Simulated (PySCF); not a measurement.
Geometry:
```json
{"atom": "C1", "x (Å)": "1.814", "y (Å)": "-0.234", "z (Å)": "-0.634"}
{"atom": "C2", "x (Å)": "1.235", "y (Å)": "0.242", "z (Å)": "0.457"}
{"atom": "C3", "x (Å)": "-0.217", "y (Å)": "0.264", "z (Å)": "0.719"}
{"atom": "C4", "x (Å)": "-1.130", "y (Å)": "-0.817", "z (Å)": "0.188"}
{"atom": "C5", "x (Å)": "-1.182", "y (Å)": "0.547", "z (Å)": "-0.403"}
{"atom": "Cl6", "x (Å)": "-2.580", "y (Å)": "1.560", "z (Å)": "-0.085"}
{"atom": "H7", "x (Å)": "1.253", "y (Å)": "-0.663", "z (Å)": "-1.447"}
{"atom": "H8", "x (Å)": "2.882", "y (Å)": "-0.215", "z (Å)": "-0.757"}
{"atom": "H9", "x (Å)": "1.845", "y (Å)": "0.662", "z (Å)": "1.246"}
{"atom": "H10", "x (Å)": "-0.488", "y (Å)": "0.674", "z (Å)": "1.683"}
{"atom": "H11", "x (Å)": "-1.951", "y (Å)": "-1.132", "z (Å)": "0.813"}
{"atom": "H12", "x (Å)": "-0.694", "y (Å)": "-1.609", "z (Å)": "-0.403"}
{"atom": "H13", "x (Å)": "-0.791", "y (Å)": "0.722", "z (Å)": "-1.395"}
```

[PySCF 2.14.0 with density-fitted response routines: GIAO PBE0/pcSseg-1 shieldings; GFN2-xTB structure; one conformer; isolated molecule; relativity neglected]

Question: List the cross peaks expected in HSQC, COSY and HMBC spectra.

Answer: 

HSQC (one-bond C–H):
```tsv
δH	δC
6.91 (H9)	148.2 (C2)
5.18 (H8)	115.6 (C1)
4.76 (H7)	115.6 (C1)
2.89 (H13)	45.9 (C5)
1.49 (H10)	25.6 (C3)
1.28 (H11)	26.4 (C4)
1.05 (H12)	26.4 (C4)
```

COSY cross peaks (H two or three bonds apart, from the bond graph; peaks can be absent where the dihedral angle is near 90°):
```tsv
δH	δH
6.91 (H9)	5.18 (H8)
6.91 (H9)	4.76 (H7)
6.91 (H9)	1.49 (H10)
5.18 (H8)	4.76 (H7)
2.89 (H13)	1.49 (H10)
2.89 (H13)	1.28 (H11)
2.89 (H13)	1.05 (H12)
1.49 (H10)	1.28 (H11)
1.49 (H10)	1.05 (H12)
1.28 (H11)	1.05 (H12)
```

HMBC (two and three bonds, from the bond graph; two-bond peaks within aromatic rings are usually weak or absent):
```tsv
δH	δC
6.91 (H9)	115.6 (C1), 45.9 (C5), 26.4 (C4), 25.6 (C3)
5.18 (H8)	148.2 (C2), 25.6 (C3)
4.76 (H7)	148.2 (C2), 25.6 (C3)
2.89 (H13)	148.2 (C2), 26.4 (C4), 25.6 (C3)
1.49 (H10)	148.2 (C2), 115.6 (C1), 45.9 (C5), 26.4 (C4)
1.28 (H11)	148.2 (C2), 45.9 (C5), 25.6 (C3)
1.05 (H12)	148.2 (C2), 45.9 (C5), 25.6 (C3)
```

Shifts are taken against calculated references (same method and geometry level): TMS for ¹H, ¹³C.

Short H···H contacts in this conformer between protons four or more bonds apart (candidates for NOE cross peaks, intensity ∝ r⁻⁶): H7···H12 2.40 Å, H7···H13 2.47 Å.

Carbons that carry Cl, above all several Cl atoms, come out too deshielded, partly because spin–orbit coupling is missing. Shifts are as computed. Against solution values, carbons near 30 ppm lie about +3 ppm off and those near 130 ppm about +5 ppm; carbons on Cl a further +6 ppm (rms about the fit 2.1 ppm; single classes can miss by 10 ppm). Of 1328 compounds with measured shifts, 309 miss one by over three times the rms of a fit or turn the order of signals round; such compounds aren't used in these exercises. Signals without a measured value on file couldn't be tested in this way; 1H shifts scatter by 0.2 ppm about their fit, and single ones miss by 0.5 ppm.

The PBE0/pcSseg-1 NMR shielding run behind this (13 atoms in its input) took 14 s of wall time on one thread of Intel Xeon Platinum 8375C, with a peak memory of 0.7 GiB. The host was shared with other jobs.
